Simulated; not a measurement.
**Nudged elastic band run: CH$_{3}$NOS**

The input (input.yaml):

```yaml
crystal:
  periodic: [false, false, false]
  atoms:
    - { symbol: "N", position_ang: [-0.454616, 0.922532, -0.117321] }
    - { symbol: C, position_ang: [-0.035007, -0.338417, 0.051105] }
    - { symbol: O, position_ang: [1.29362, -0.428262, -0.042538] }
    - { symbol: S, position_ang: [-1.008589, -1.642658, 0.340357] }
    - { symbol: H, position_ang: [-1.443267, 1.117425, -0.072701] }
    - { symbol: H, position_ang: [0.207116, 1.666414, -0.296411] }
    - { symbol: H, position_ang: [1.501943, -1.364934, 0.091709] }
basis:
  gaussian: { orbitals: def2-SVP }
hamiltonian:
  xc: pbe0
  dispersion: d4
neb:
  order_check: false
  images: 6
  f_tol: 0.03
  max_iterations: 60
  initial_path: idpp
  climbing: false
  final_atoms:
    - { symbol: "N", position_ang: [-0.45505468, 0.92165255, -0.12277948] }
    - { symbol: C, position_ang: [-0.03535249, -0.33874445, 0.04955016] }
    - { symbol: O, position_ang: [1.29338472, -0.42811624, -0.04225425] }
    - { symbol: S, position_ang: [-1.00895093, -1.64257524, 0.34018095] }
    - { symbol: H, position_ang: [0.20784913, 1.6667582, -0.29234436] }
    - { symbol: H, position_ang: [-1.44310367, 1.11752934, -0.07145611] }
    - { symbol: H, position_ang: [1.50242793, -1.36440416, 0.09330309] }
```

Run as:

```bash
$ dft run input.yaml --threads 1 --pin off --max-ram 2048MiB --backend cpu --events-out ev --progress --plain --runs-dir out
```

Output, in part (warnings, iteration lines, the closing report on the highest movable image, with atoms numbered from 0):

```
NEB end point (image 0): max|allowed force component| = 3.594e-3 eV/Å (the criterion of neb.relax_end_points is 1.000e-2)
NEB end point (image 7): max|allowed force component| = 4.497e-3 eV/Å (the criterion of neb.relax_end_points is 1.000e-2)
NEB iter   1: max|band force component| = 2.186e0 eV/Å  barrier→ = 1.0821 eV  barrier← = 1.0821 eV  Δτ_max = 0.1519 Å  (207 SCF iters)
NEB iter   2: max|band force component| = 1.305e0 eV/Å  barrier→ = 1.0425 eV  barrier← = 1.0425 eV  Δτ_max = 0.0732 Å  (183 SCF iters)
NEB iter   3: max|band force component| = 4.700e-1 eV/Å  barrier→ = 0.9738 eV  barrier← = 0.9738 eV  Δτ_max = 0.0181 Å  (182 SCF iters)
NEB iter   4: max|band force component| = 2.740e-1 eV/Å  barrier→ = 0.9659 eV  barrier← = 0.9659 eV  Δτ_max = 0.1837 Å  (182 SCF iters)
NEB iter   5: max|band force component| = 1.259e0 eV/Å  barrier→ = 0.8579 eV  barrier← = 0.8579 eV  Δτ_max = 0.1019 Å  (181 SCF iters)
NEB iter   6: max|band force component| = 6.899e-1 eV/Å  barrier→ = 0.8006 eV  barrier← = 0.8006 eV  Δτ_max = 0.0491 Å  (185 SCF iters)
NEB iter   7: max|band force component| = 4.732e-1 eV/Å  barrier→ = 0.7723 eV  barrier← = 0.7723 eV  Δτ_max = 0.0110 Å  (184 SCF iters)
NEB iter   8: max|band force component| = 1.416e-1 eV/Å  barrier→ = 0.7696 eV  barrier← = 0.7696 eV  Δτ_max = 0.0034 Å  (174 SCF iters)
NEB iter   9: max|band force component| = 1.525e-2 eV/Å  barrier→ = 0.7690 eV  barrier← = 0.7690 eV  Δτ_max = 0.0000 Å  (309 SCF iters)
Total energy: -15442.33176145 eV, -567.4952250450 hartree
Atom 0 at    -0.185437     1.090079    -0.128887 Å, force     0.047138     0.013670    -0.049099 eV/Å
Atom 1 at     0.079575    -0.287209    -0.011029 Å, force     0.018317    -0.001963    -0.015394 eV/Å
Atom 2 at     0.953898    -0.512521     0.955472 Å, force    -0.043496    -0.008884     0.051870 eV/Å
Atom 3 at    -0.564459    -1.495328    -0.917486 Å, force     0.087732     0.011642    -0.087701 eV/Å
Atom 4 at    -1.134620     1.277473     0.196658 Å, force     0.088781     0.052943     0.149815 eV/Å
Atom 5 at    -0.190060     1.331491    -1.116952 Å, force    -0.146704    -0.064699    -0.092948 eV/Å
Atom 6 at     1.102304    -1.471886     0.976423 Å, force    -0.051768    -0.002709     0.043455 eV/Å
Dipole moment:    -0.049814     0.142308     0.090213 e Å
```

It converged. No image climbed, so the highest image needn't sit at the top of the path.

Final band (atoms are numbered from 1 in the order of the input):

| image | path coordinate (Å) | energy (kcal/mol) | dihedral H5–N1–C2–S4 (°) |
| --- | --- | --- | --- |
| 0 | 0.00 | 0.0 | 0 |
| 1 | 0.49 | 3.5 | 6 |
| 2 | 0.99 | 11.5 | 22 |
| 3 | 1.48 | 17.7 | 43 |
| 4 | 1.97 | 17.7 | 71 |
| 5 | 2.47 | 11.5 | 102 |
| 6 | 2.96 | 3.6 | 138 |
| 7 | 3.45 | 0.0 | 180 |

The run took 2.4 min on 1 thread of Arm Neoverse V1, with other jobs on the host, peak memory 0.14 GiB.
